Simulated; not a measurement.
Born–Oppenheimer molecular dynamics of C3H4N2 + ClH (11 atoms, charge 0, multiplicity 1). It starts from a relaxed structure.

Method: RKS PBE0-D4/6-31G*.

```json
{
 "ensemble": "NVT, Langevin thermostat",
 "time step": "0.5 fs",
 "steps asked": "500",
 "set temperature": "200 K",
 "friction": "0.5 /fs",
 "seed": "823723"
}
```

First frame:

```xyz
11
Properties=species:S:1:pos:R:3
Cl -0.164 -0.891 -3.591
H -0.156 -0.598 -2.254
C -0.851 -0.649 0.348
C -0.431 -0.057 1.507
N 0.614 0.756 1.142
C 0.788 0.635 -0.193
N -0.084 -0.208 -0.697
H -1.651 -1.359 0.199
H -0.769 -0.137 2.529
H 1.155 1.341 1.759
H 1.547 1.166 -0.750
```

What does the run give?

The run went to its last step.

```
steps done                                               : 500
time covered                                             : 250 fs
mean temperature over the second half                    : 195 K
spread of the potential energy over the second half      : 4.3 meV per atom
mean potential energy of the second half above the start : 19.7 meV per atom
```

A run of 0.25 ps of so small a system gives no equilibrium averages. The friction is so strong that the motion is overdamped, so the time scale means little.

What happens to the structure?

The same pairs are bonded in the first frame and the last. Pairs count as bonded within 1.25 times the sum of covalent radii (0.12 Å more for H–H). This is one draw of velocities; another would differ in detail.

How do temperature and energy run in time?


| time (fs) | T (K) | potential energy less start (eV) |
| --- | --- | --- |
| 0.0 | 182 | 0.000 |
| 12.5 | 216 | 0.223 |
| 25.0 | 104 | 0.262 |
| 37.5 | 210 | 0.312 |
| 50.0 | 153 | 0.184 |
| 62.5 | 177 | 0.207 |
| 75.0 | 195 | 0.119 |
| 87.5 | 131 | 0.133 |
| 100.0 | 158 | 0.088 |
| 112.5 | 255 | 0.117 |
| 125.0 | 185 | 0.272 |
| 137.5 | 310 | 0.305 |
| 150.0 | 203 | 0.149 |
| 162.5 | 208 | 0.231 |
| 175.0 | 194 | 0.179 |
| 187.5 | 227 | 0.159 |
| 200.0 | 298 | 0.177 |
| 212.5 | 210 | 0.282 |
| 225.0 | 212 | 0.184 |
| 237.5 | 217 | 0.200 |
| 250.0 | 143 | 0.161 |

The run took 43 min on 2 threads of Arm Neoverse N1, with other jobs on the host, peak memory 0.23 GiB.
